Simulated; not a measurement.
Input (SVWN5/def2-TZVPD):

Input:
```yaml
crystal:
  periodic: [false, false, false]
  atoms:
    - {symbol: Li, position_ang: [0.00000000, 0.00000000, 0.00000000]}
basis:
  gaussian:
    orbitals: def2-TZVPD
hamiltonian:
  xc: {name: SVWN5}
total_charge: -1
scf: {lower_state_search: full}
```

Output:

```
Functional definition: SVWN5
integrals: 0.00 GiB planned
132 factors; their error is unknown
mean field: 0.04 GiB planned
mean field evaluation 1: about -200.1976 eV, gradient 2.8e0 eV
mean field evaluation 2: about -200.2165 eV, gradient 1.1e0 eV
mean field evaluation 4: about -200.2205 eV, gradient 2.4e-2 eV
mean field evaluation 8: about -200.1975 eV, gradient 2.8e0 eV
mean field -200.22053995 eV, -7.3579691290 hartree, gradient 2.8e-5 eV, S^2 0.000000; 0 other end points of the search recorded, 0 dependent functions left out
reference -200.22055785 eV, -7.3579697866 hartree; 2, 2 occupied and 15, 15 virtual orbitals, 132 factors
Total energy: -200.22055785 eV, -7.3579697866 hartree
```
